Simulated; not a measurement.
The gradient vanishes at this geometry of CH3(SiH3).

```xyz
8

C      0.0000     0.9903     0.1484
H      0.8879     1.4561    -0.3001
H      0.0000     1.2281     1.2208
H     -0.8879     1.4561    -0.3001
Si     0.0000    -0.8819    -0.1322
H      0.0000    -1.6230     1.1685
H     -1.2091    -1.3127    -0.9026
H      1.2091    -1.3127    -0.9026
```
Charge 0, spin multiplicity 1.

### Question
Is this stationary point a minimum or a saddle point for PBE/def2-TZVP, restricted as run? Give the evidence from the Hessian.

### Answer
First-order saddle, 188i cm⁻¹. Modes (cm⁻¹): 188i, 550, 550, 680, 831, 831, 910, 921, 921, 1239, 1415, 1416 (the lowest ones). The imaginary mode is the torsion about the C–Si bond: the methyl hydrogens (H2, H3, H4) turn against the silyl hydrogens (H6, H7, H8). Stepping along it and relaxing lowers the energy by 0.061 eV: the bonds are kept, in a shape that is tetrahedral (that point against this one: another conformation, H–C–Si–H torsions 60° against 0/120°), and the point group is then C3v (minimum).
